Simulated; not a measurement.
Tetradymite Bi₂Te₃, treated with r²SCAN-D4 (plane waves, PAW).

Run with plane-wave cutoff 560 eV, 10×10×10 k mesh, Fermi–Dirac smearing 0.01 eV, scalar-relativistic PAW data made under PBE.

The cell is scaled about its equilibrium volume:

Shape and atoms are relaxed at each volume.

```json
[
 {"V (Å³/atom)": "33.935", "P (GPa)": "1.27", "direct gap at Γ (eV)": "0.605", "c (Å)": "30.825", "a (Å)": "4.367"},
 {"V (Å³/atom)": "34.642", "P (GPa)": "0.57", "direct gap at Γ (eV)": "0.669", "c (Å)": "31.200", "a (Å)": "4.385"},
 {"V (Å³/atom)": "35.349", "P (GPa)": "0.01", "direct gap at Γ (eV)": "0.743", "c (Å)": "31.609", "a (Å)": "4.401"},
 {"V (Å³/atom)": "36.056", "P (GPa)": "-0.42", "direct gap at Γ (eV)": "0.827", "c (Å)": "32.061", "a (Å)": "4.413"},
 {"V (Å³/atom)": "36.763", "P (GPa)": "-0.73", "direct gap at Γ (eV)": "0.919", "c (Å)": "32.548", "a (Å)": "4.423"}
]
```

A straight line through the gaps at Γ against ln V gives a volume deformation potential dE_g(Γ)/d ln V of 3.9 eV: the gap at Γ narrows under compression.

Note: the bulk modulus comes from volumes at which shape and atoms were relaxed.

Spin–orbit coupling is not included; with these elements it can move the gap by several tenths of an eV or more. In Bi₂Te₃ it inverts the band edges at Γ, so neither the gaps nor the sign of their trend with volume need hold for the real material.
